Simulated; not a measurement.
Diamond-structure Ge was calculated with LDA (PAW).

The (111) slab is cut so that each surface atom keeps one bond and has three dangling ones. This is not the usual cleavage plane, which leaves one dangling bond per surface atom and costs less energy. The relaxed, unreconstructed slab has 12 atoms, two equal faces of 13.687 Å² each and an energy of -50584.8517 eV. A bulk cell of 6 atoms with the same orientation and in-plane k mesh has -25294.3282 eV. Energies are extrapolated to zero smearing.

Numerical settings: plane-wave cutoff 500 eV, 18×18×1 k mesh (along the axes of the cell as run), Fermi–Dirac smearing 0.05 eV, scalar-relativistic PAW data made under PBE.

Worked out: γ = (E_slab − N E_bulk per atom)/2A = [-50584.8517 − 12 × (-25294.3282/6)]/(2 × 13.687) = 0.1390 eV/Å². With 16.022 J/m² per eV/Å² this is 2.23 J/m² for this three-dangling-bond termination, or 1.90 eV per surface cell and face.
